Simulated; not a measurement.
## ZnGeN2 (Pna2₁, No. 33)

Calculation: r²SCAN (plane waves, PAW).

Numerical settings: plane-wave cutoff 560 eV, 6×6×8 k mesh (along the axes of the cell as run), Fermi–Dirac smearing 0.01 eV, scalar-relativistic PAW data made under PBE.

Cell (relaxed at this level):

ZnGeN2 is modelled in the orthorhombic space group Pna2₁ (No. 33), Pearson symbol oP16. Cell: a = 5.446 Å, b = 6.425 Å, c = 5.188 Å, α = 90.00°, β = 90.00°, γ = 90.00°. Ge on 4a is coordinated by 4 N at 1.852–1.866 Å (tetrahedral). Zn on 4a is surrounded by 4 N at 2.026–2.046 Å (tetrahedral). N1 on 4a has 2 Ge at 1.861–1.866 Å and 2 Zn at 2.042–2.046 Å (tetrahedral). N2 on 4a has 2 Ge at 1.852–1.864 Å and 2 Zn at 2.026–2.044 Å (tetrahedral). (Neighbours: up to the widest gap in distance over summed covalent radii, below 1.35, at either atom; cation-cation and far metal-metal contacts left out.)

```yaml
band_gap: 2.30 eV (on the SCF k mesh)
```

Spin–orbit coupling is not included.

Static lattice: no zero-point or thermal effects.

The program is a quantum-chemistry and plane-wave code.
